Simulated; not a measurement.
Name a neutral molecule of C, Cl and H with LUMO energy (PBE/def2-TZVPP) between -1.60 and -1.30 eV and LUMO energy (B3LYP/def2-TZVPP) between -0.80 and -0.50 eV (PBE0-D4/def2-TZVP geometry).

`C=CC(C)Cl` (-1.38 eV, -0.58 eV); `C#CCCl` (-1.40 eV, -0.59 eV); `C=CCCl` (-1.47 eV, -0.66 eV); `CC1(Cl)C=C1` (-1.52 eV, -0.70 eV); `CC=C=CCl` (-1.45 eV, -0.66 eV); `C=C=CCCl` (-1.31 eV, -0.53 eV). Other molecules can fit too; these were computed, each in one conformer that needn't be the lowest.

B3LYP here is the variant with VWN-RPA as its local correlation; programs differ in this.

Wall-clock times of runs on species here: PBE0-D4/def2-TZVP vibrational analysis (4 runs), 43 s to 2.8 min each. They ran on 2 to 4 threads of various AMD EPYC, Arm Neoverse and Intel Xeon processors. Shared hosts; development build.
